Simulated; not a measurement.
Input file:

```yaml
crystal:
  periodic: [false, false, false]
  atoms:
    - {symbol: O, position_ang: [0.093715, -1.138331, 0.921655]}
    - {symbol: Ge, position_ang: [-0.008184, 0.055836, -0.797363]}
    - {symbol: Si, position_ang: [-0.012828, 0.568824, 1.494196]}
    - {symbol: H, position_ang: [-0.540319, -1.804678, 1.199745]}
basis:
  gaussian: {orbitals: def2-TZVPP}
magnetization: {spin_polarized: false, initial_magnetization: 3}
correlation: {method: fci, electrons: all, diis_vectors: 12}
scf: {omitted_lower_state_checks: [cluster_reference]}
output: {forces: true}
```

```sh
$ dft run in.yaml --threads 1 --pin off --events-out ev --progress --plain --max-ram 2393MiB
```

(1) How does this run end?

## Answers

(1) Refused. The settings were drawn as a stress test.
```
Error: "diis_vectors" apply only to coupled cluster; leave them out
```

Cost: the calculation behind this (4 atoms in its input) lasted 0.03 s of wall time on one thread of Arm Neoverse V1. The host was shared, and the program was a development build.
